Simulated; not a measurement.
## hcp Sc: vacancy formation energy by level of theory

No measured value is used here.

| level (code) | value (eV) |
|---|---|
| LDA | 2.00 |
| PBE | … |
| PBEsol | 2.01 |
| r²SCAN | 2.13 |

Problem. Fill in the missing entries.

Solution. 
- PBE, value (eV): 1.92

Sites in the supercell: LDA 36, PBE 36, PBEsol 36, r²SCAN 36. Each level is taken at its own relaxed cell. The program's density-functional and Hartree–Fock values are scalar-relativistic unless marked +SOC, with PAW data made under PBE.
